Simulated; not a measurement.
Zinc-blende HgSe was calculated with r²SCAN (plane waves, PAW).

Settings: plane-wave cutoff 600 eV, 24×24×24 k mesh, Fermi–Dirac smearing 0.05 eV, finite displacements, scalar-relativistic PAW data made under PBE.

Cell (relaxed at this level):

```cif
data_HgSe
_chemical_formula_sum 'Hg1 Se1'
_space_group_name_H-M_alt 'P 1'
_space_group_IT_number 1
_cell_length_a 4.37219
_cell_length_b 4.37219
_cell_length_c 4.37219
_cell_angle_alpha 60.000
_cell_angle_beta 60.000
_cell_angle_gamma 60.000
loop_
_space_group_symop_operation_xyz
  'x, y, z'
loop_
_atom_site_label
_atom_site_type_symbol
_atom_site_fract_x
_atom_site_fract_y
_atom_site_fract_z
_atom_site_occupancy
Hg1 Hg 0.00000 0.00000 0.00000 1
Se1 Se 0.75000 0.75000 0.75000 1
```

**Question.** What does this level give for the zone-centre TO phonon frequency?

**Answer.** 
zone-centre TO phonon frequency: 115 cm⁻¹

Note: the solid has no gap at this level, which affects its response.

Spin–orbit coupling is not included; it can shift volumes and moduli of such heavy elements.

Computing time: very roughly 3 core-hours.
